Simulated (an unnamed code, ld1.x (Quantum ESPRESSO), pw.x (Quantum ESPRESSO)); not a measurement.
# pw.x on fcc At: one setting changed

Potential: norm-conserving Troullier–Martins (Kleinman–Bylander form), ld1.x (Quantum ESPRESSO) 7.5, PBEsol; core [Xe] 4f14, reference 5d10 6s2 6p4; waves: 6p (bound): rc 1.75 bohr; 5d (bound): rc 1.80 bohr; 6s (bound): rc 1.55 bohr; local part: the s channel; core correction: none.

The reference run (k-mesh 11³, cutoffs 145/580 Ry, Fermi–Dirac 0.01 Ry, mixing_beta 0.4, conv_thr 1e-9, no spin) gives 0.41 GPa at 36.095 Å³/atom, where all-electron LAPW gives -0.05 GPa. This run, with its own iteration cap, changes ecutrho/ecutwfc to 1, a wrong or extreme entry chosen on purpose.

```
&control
  calculation='scf', prefix='x', pseudo_dir='./', outdir='./tmp', tstress=.true., disk_io='none'
/
&system
  ibrav=0, nat=1, ntyp=1, ecutwfc=145, ecutrho=145, nbnd=17,
  occupations='smearing', smearing='fd', degauss=0.01
/
&electrons
  conv_thr=1e-09, mixing_beta=0.4, electron_maxstep=70
/
ATOMIC_SPECIES
At 1.0 At.UPF
CELL_PARAMETERS angstrom
  0.00000000 2.62304465 2.62304465
  2.62304465 0.00000000 2.62304465
  2.62304465 2.62304465 0.00000000
ATOMIC_POSITIONS crystal
At 0.0000 0.0000 0.0000
K_POINTS automatic
11 11 11 0 0 0
```

```bash
pw.x < At.scf.in > At.scf.out
```

Problem. How does the run end?

Solution. It stops with "set_cutoff: ecutrho <= ecutwfc?!?".

```
Error in routine set_cutoff (1):
     ecutrho <= ecutwfc?!?
```

One of the runs behind this took 3.4 s (wall time) on one thread of Arm Neoverse V2. The host was shared with other jobs.
